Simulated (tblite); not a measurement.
Start geometry of `O=C(O[C]=C)C` [radical] from a force field or distance geometry (Å):
```
atom  x, y, z in Å
C1     2.5621    0.1373    0.1679
C2     1.5453   -0.5305    0.7173
O3     0.2918    0.0281    0.6469
C4    -0.6960   -0.4202   -0.2265
C5    -2.0372    0.2199   -0.2546
O6    -0.4436   -1.4066   -0.9712
H7     2.2750    1.0854   -0.3075
H8     3.5802   -0.2185    0.1887
H9    -1.9794    1.0003   -1.0455
H10   -2.7567   -0.5667   -0.5960
H11   -2.3360    0.6741    0.6944
```

**Question.** What comes out of this run: GFN2-xTB geometry optimisation, gas phase in tblite 0.8.0?

**Answer.** 
```
atom  x, y, z in Å
C1     2.4984    0.0266    0.1609
C2     1.3959    0.0459    0.8454
O3     0.1116    0.2920    0.6838
C4    -0.6012   -0.2359   -0.3602
C5    -2.0564    0.1024   -0.2157
O6    -0.0965   -0.8774   -1.2396
H7     2.5561    0.3617   -0.8739
H8     3.4271   -0.2876    0.6035
H9    -2.2821    0.9530   -0.8575
H10   -2.6589   -0.7403   -0.5450
H11   -2.2884    0.3624    0.8124
```

The energy falls by 0.673 eV over 77 L-BFGS steps, the largest force on an atom goes from 4.42 to 0.010 eV/Å, and the atoms move by 0.471 Å rms after alignment. The bond that changes most is C4=O6 (ends: carbon bonded to C and 2 O; oxygen bonded to C), which shortens by 0.062 Å. Bonds longer at the end by more than 0.005 Å: 1 of 10; shorter: 8. Among the angles that change most is C1–C2–O3, from 118.1° to 140.0°. Among the dihedrals that turn most is C1–C2–O3–C4, from 105° to 47°. Rotational constants go from 9188, 2283, 1994 to 9418, 2543, 2067 MHz. The orientation of the end geometry is arbitrary; only internal coordinates are fixed.

GFN2-xTB frequencies show an imaginary mode (42i cm⁻¹), so the point is no minimum at that level. 2 starts were optimised and ended at 0.00 and 0.20 kcal/mol (GFN2-xTB); the lowest of these is shown.

One conformer stands for the species.

All values are computed, not measured.

Wall times with 11 atoms in the input: GFN2-xTB harmonic vibrations run, 0.3 s; GFN2-xTB geometry optimisation, 0.46 s. They ran on one thread of Arm Neoverse N1. This isn't a like-for-like benchmark. The hosts were shared, so the times are rough.
